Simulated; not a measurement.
**One shape, several levels: singlet [AlH2O2]+**

We compute a comparison of 6 runs (HF/STO-3G, B2PLYP/STO-3G, CAM-B3LYP/STO-3G, revPBE/STO-3G, CCSD(T)/STO-3G, FCI/STO-3G) of singlet [AlH2O2]+. 

Program for the calculation: unnamed code.

## Step 1: Starting point

[AlH2O2]+: 5 atoms, total charge +1, spin state singlet. SMILES of the parent species: `[OH][Al][OH]`. Geometry: relaxed at PBE0-D4/def2-TZVP. This is one conformer, not always the lowest. That shape belongs to the parent species and isn't relaxed for this state.

Bond lengths: O1–Al2 1.696 Å, Al2–O3 1.703 Å, O1–H4 0.958 Å, O3–H5 0.956 Å. Angles: O1–Al2–O3 119.0°, Al2–O1–H4 122.5°, Al2–O3–H5 123.1°.

## Step 2: A single-point energy at HF/STO-3G (run 1)

input.yaml

```yaml
basis:
  gaussian: {orbitals: STO-3G}
crystal:
  periodic: [false, false, false]
  atoms:
    - {symbol: O, position_ang: [-1.573500, -0.324600, -0.237500]}
    - {symbol: Al, position_ang: [0.018500, -0.825100, 0.065000]}
    - {symbol: O, position_ang: [1.249400, 0.348300, 0.160000]}
    - {symbol: H, position_ang: [-1.809700, 0.595800, -0.359200]}
    - {symbol: H, position_ang: [2.165100, 0.131800, 0.330400]}
total_charge: 1
hamiltonian: {xc: hf}
accuracy: high
magnetization: {spin_polarized: false}
```

Started as:

```bash
$ dft run input.yaml --threads 1 --pin off --max-ram 2610MiB --events-out events.jsonl --progress --plain --runs-dir runs
```

The program printed:

```text
Warning: RAYON_NUM_THREADS=1 ignored (pool sized by the plan → 1); use --threads N
Functional definition: HF
  name "HF"
  exchange = exact_x
  correlation = 0
380 factors; integrals over basis functions are off by at most 3.2e-8 eV
mean field evaluation 1: about -10543.0459 eV, gradient 4.2e1 eV
mean field evaluation 2: about -10543.0717 eV, gradient 4.2e1 eV
mean field evaluation 4: about -10549.6304 eV, gradient 2.6e0 eV
mean field evaluation 8: about -10549.6564 eV, gradient 7.9e-4 eV
mean field -10549.65641433 eV, -387.6927224125 hartree, gradient 1.4e-8 eV, S^2 0.000000; 0 other end points of the search recorded, 0 dependent functions left out
reference -10549.65641433 eV, -387.6927224125 hartree; 15, 15 occupied and 6, 6 virtual orbitals, 380 factors
Total energy: -10549.65641433 eV, -387.6927224125 hartree
```

Wall time 0.12 s (1 thread of Arm Neoverse V1, shared host).

## Step 3: The energy at B2PLYP/STO-3G (run 2)

input.yaml: that of step 2 with these lines changed.

```diff
@@ -1,3 +1 @@
-basis:
-  gaussian: {orbitals: STO-3G}
 crystal:
@@ -10,5 +8,7 @@
     - {symbol: H, position_ang: [2.165100, 0.131800, 0.330400]}
+basis:
+  gaussian: {orbitals: STO-3G}
 total_charge: 1
-hamiltonian: {xc: hf}
+hamiltonian: {xc: {name: B2PLYP}}
+correlation: {frozen_orbitals: {Al: 5, H: 0, O: 1}}
 accuracy: high
-magnetization: {spin_polarized: false}
```

Started as:

```bash
$ dft run input.yaml --threads 1 --pin off --max-ram 2610MiB --events-out events.jsonl --progress --plain --runs-dir runs
```

The program printed, cut to the lines that bear on the results:

```text
Warning: RAYON_NUM_THREADS=1 ignored (pool sized by the plan → 1); use --threads N
Functional definition: B2PLYP
  name "B2PLYP"
[...]
380 factors; integrals over basis functions are off by at most 3.2e-8 eV
[...]
mean field -10571.43607914 eV, -388.4931103315 hartree, gradient 1.3e-8 eV, S^2 0.000000; 0 other end points of the search recorded, 0 dependent functions left out
7 core orbitals not correlated: weight in the atoms' cores, before any rotation towards them, 1.000 or more for the frozen orbitals, at most 0.000 for the correlated occupied ones
reference -10571.43609716 eV, -388.4931109937 hartree; 8, 8 occupied and 6, 6 virtual orbitals, 380 factors
second order -4.82319890 eV of doubles, -0.00000000 eV of singles
Total energy: -10572.73836086 eV, -388.5409683021 hartree
```

It took 1.9 s on 1 thread of Arm Neoverse V1, shared host; peak memory 0.1 GiB.

Run 3 isn't shown in full; the table further down has it.

## Step 4: A single-point energy at revPBE/STO-3G (run 4)

run.yaml

```yaml
crystal:
  periodic: [false, false, false]
  atoms:
    - {symbol: O, position_ang: [-1.573500, -0.324600, -0.237500]}
    - {symbol: Al, position_ang: [0.018500, -0.825100, 0.065000]}
    - {symbol: O, position_ang: [1.249400, 0.348300, 0.160000]}
    - {symbol: H, position_ang: [-1.809700, 0.595800, -0.359200]}
    - {symbol: H, position_ang: [2.165100, 0.131800, 0.330400]}
basis:
  gaussian: {orbitals: STO-3G}
total_charge: 1
hamiltonian: {xc: {name: revPBE}}
accuracy: high
```

Started as:

```bash
$ dft run run.yaml --threads 1 --pin off --max-ram 2610MiB --events-out events.jsonl --progress --plain --runs-dir runs
```

The program printed:

```text
Warning: RAYON_NUM_THREADS=1 ignored (pool sized by the plan → 1); use --threads N
Functional definition: revPBE
  name "revPBE"
  parameter kappa = 1.245
  parameter beta = 0.06672455060314922
  exchange = pbe_x(kappa = kappa, mu = beta*pi^2/3)
  correlation = pbe_c(beta = beta)
380 factors; integrals over basis functions are off by at most 3.2e-8 eV
mean field evaluation 1: about -10566.3219 eV, gradient 5.5e1 eV
mean field evaluation 2: about -10474.7172 eV, gradient 1.6e2 eV
mean field evaluation 4: about -10572.2641 eV, gradient 4.5e1 eV
mean field evaluation 8: about -10578.9660 eV, gradient 3.5e-1 eV
mean field evaluation 16: about -10578.9665 eV, gradient 9.4e-6 eV
mean field -10578.96645751 eV, -388.7698466324 hartree, gradient 1.9e-8 eV, S^2 0.000000; 1 other end points of the search recorded, 0 dependent functions left out
reference -10578.96646004 eV, -388.7698467255 hartree; 15, 15 occupied and 6, 6 virtual orbitals, 380 factors
Total energy: -10578.96646004 eV, -388.7698467255 hartree
```

Run time: 1.3 s. Hardware: 1 thread of Arm Neoverse V1, shared host; peak memory 0.097 GiB.

Run 5 isn't shown in full; the table further down has it.

## Step 5: A single-point energy at FCI/STO-3G (run 6)

run.yaml: that of step 4 with these lines changed.

```diff
@@ -9,5 +9,10 @@
 basis:
-  gaussian: {orbitals: STO-3G}
+  gaussian:
+    orbitals: STO-3G
+correlation:
+  method: fci
+  frozen_orbitals: {Al: 5, H: 0, O: 1}
 total_charge: 1
-hamiltonian: {xc: {name: revPBE}}
 accuracy: high
+magnetization:
+  spin_polarized: false
```

Started as:

```bash
$ dft run run.yaml --threads 1 --pin off --max-ram 2610MiB --events-out events.jsonl --progress --plain --runs-dir runs
```

The program printed:

```text
Warning: RAYON_NUM_THREADS=1 ignored (pool sized by the plan → 1); use --threads N
[... 4 set-up lines as earlier in the session ...]
380 factors; integrals over basis functions are off by at most 3.2e-8 eV
mean field evaluation 1: about -10543.0459 eV, gradient 4.2e1 eV
mean field evaluation 2: about -10543.0717 eV, gradient 4.2e1 eV
mean field evaluation 4: about -10549.6304 eV, gradient 2.6e0 eV
mean field evaluation 8: about -10549.6564 eV, gradient 7.9e-4 eV
mean field -10549.65641433 eV, -387.6927224125 hartree, gradient 1.4e-8 eV, S^2 0.000000; 0 other end points of the search recorded, 0 dependent functions left out; unrestricted orbitals would lower it
mean field evaluation 16: about -10549.6943 eV, gradient 2.1e-1 eV
7 core orbitals not correlated: weight in the atoms' cores, before any rotation towards them, 1.000 or more for the frozen orbitals, at most 0.000 for the correlated occupied ones
reference -10549.65641433 eV, -387.6927224125 hartree; 8, 8 occupied and 6, 6 virtual orbitals, 380 factors
state -10553.79754959 eV, -387.8449063266 hartree
Total energy: -10553.79754959 eV, -387.8449063266 hartree
```

Wall time 70 s (1 thread of Arm Neoverse V1, shared host); peak memory 0.72 GiB.

## Step 6: All runs side by side

| run | level | frozen core orbitals | energy (Eh) | wall time |
| --- | --- | --- | --- | --- |
| 1 | HF/STO-3G | – | -387.692722 | 0.12 s |
| 2 | B2PLYP/STO-3G | 7 | -388.540968 | 1.9 s |
| 3 | CAM-B3LYP/STO-3G | – | -388.766041 | 1.5 s |
| 4 | revPBE/STO-3G | – | -388.769847 | 1.3 s |
| 5 | CCSD(T)/STO-3G | 7 | -387.843828 | 0.18 s |
| 6 | FCI/STO-3G | 7 | -387.844906 | 70 s |

## Step 7: Results

| quantity | value |
| --- | --- |
| run 6: total energy | -387.84491 Eh |
| run 6: correlation energy (7 core orbitals frozen) | -152.2 mEh |

**Reading.** Against full CI in this basis: HF +152.2 mEh; CCSD(T) +1.1 mEh. Totals of different functionals can't be ranked against each other. In run 5 the T1 diagnostic is large, so a single reference may not serve. In runs 1, 2, 3, 4, 5, 6 the basis is minimal, so dipoles, gaps and forces are rough. All runs together took 75 s, the longest 70 s.
